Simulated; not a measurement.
The input, for the program:

```yaml
crystal:
  periodic: [false, false, false]
  atoms:
    - {symbol: P, position_ang: [0.000000, -0.054969, 0.006033]}
    - {symbol: H, position_ang: [0.000000, 0.940426, -1.019523]}
    - {symbol: H, position_ang: [0.000000, 0.748763, 0.834122]}
basis:
  gaussian: {orbitals: cc-pVDZ, fitting: {mean_field: def2-universal-jkfit}}
total_charge: 1
magnetization: {spin_polarized: false}
hamiltonian: {xc: {name: PBE0}}
correlation: {method: ccsd, electrons: outside_noble_gas}
accuracy: high
output: {forces: true}
```

```sh
$ dft run in.yaml --threads 1 --pin off --events-out ev --progress --plain --max-ram 2393MiB
```

Roughly how long does this take on 1 thread of Arm Neoverse V2, shared host, and how much host memory?

1.4 s wall and 0.08 GiB.

```
164 factors; integrals over basis functions are off by at most 4.2e-1 eV
mean field evaluation 1: about -9304.5912 eV, gradient 1.1e1 eV
mean field evaluation 2: about -9304.5920 eV, gradient 1.1e1 eV
mean field evaluation 4: about -9304.9960 eV, gradient 3.6e-1 eV
mean field evaluation 8: about -9304.9964 eV, gradient 2.1e-3 eV
mean field -9304.99642529 eV, -341.9523114764 hartree, gradient 7.4e-8 eV, S^2 0.000000; 0 other end points of the search recorded, 0 dependent functions left out; unrestricted orbitals would lower it
mean field evaluation 16: about -9292.1621 eV, gradient 6.5e0 eV
5 core orbitals not correlated: weight in the atoms' cores, before any rotation towards them, 1.000 or more for the frozen orbitals, at most 0.000 for the correlated occupied ones
reference -9292.07207773 eV, -341.4773504637 hartree; 3, 3 occupied and 20, 20 virtual orbitals, 164 factors
second order -2.67250536 eV of doubles, -0.07537163 eV of singles
cycle   1  -3.25067201 eV  change   -5.0e-1 eV  update   5.4e-2
cycle   2  -3.45593240 eV  change   -2.1e-1 eV  update   2.3e-2
cycle   3  -3.46697940 eV  change   -1.1e-2 eV  update   8.5e-3
cycle   4  -3.46957069 eV  change   -2.6e-3 eV  update   2.9e-3
cycle   5  -3.46921175 eV  change    3.6e-4 eV  update   1.0e-3
cycle   6  -3.46932655 eV  change   -1.1e-4 eV  update   3.4e-4
cycle   7  -3.46941855 eV  change   -9.2e-5 eV  update   9.1e-5
cycle   8  -3.46938287 eV  change    3.6e-5 eV  update   2.2e-5
cycle   9  -3.46938130 eV  change    1.6e-6 eV  update   7.5e-6
cycle  10  -3.46938346 eV  change   -2.2e-6 eV  update   2.6e-6
cycle  11  -3.46938378 eV  change   -3.2e-7 eV  update   9.1e-7
cycle  12  -3.46938318 eV  change    5.9e-7 eV  update   2.2e-7
cycle  13  -3.46938331 eV  change   -1.3e-7 eV  update   5.6e-8
cycle  14  -3.46938335 eV  change   -4.1e-8 eV  update   3.2e-8
cycle  15  -3.46938334 eV  change    1.2e-8 eV  update   1.8e-8
cycle  16  -3.46938334 eV  change   -7.1e-9 eV  update   6.3e-8
cycle  17  -3.46938333 eV  change    1.4e-8 eV  update   2.2e-8
cycle  18  -3.46938332 eV  change    8.9e-9 eV  update   5.0e-9
cycle  19  -3.46938332 eV  change    1.4e-9 eV  update   1.2e-9
cycle  20  -3.46938332 eV  change  -9.8e-11 eV  update  2.6e-10
the calculation of the forces begins
Total energy: -9295.54146105 eV, -341.6048479491 hartree
Atom 0 at     0.000000    -0.054969     0.006033 Å, force    -0.000000    -8.186057    -8.529308 eV/Å
Atom 1 at     0.000000     0.940426    -1.019523 Å, force    -0.000000    -0.020884    -0.197130 eV/Å
Atom 2 at     0.000000     0.748763     0.834122 Å, force    -0.000000     8.206941     8.726438 eV/Å
Dipole moment:     0.000000     0.192650     0.007211 e Å
```

Forces (eV/Å):
```
P    0.000 -8.186 -8.529
H    0.000 -0.021 -0.197
H    0.000  8.207  8.726
```
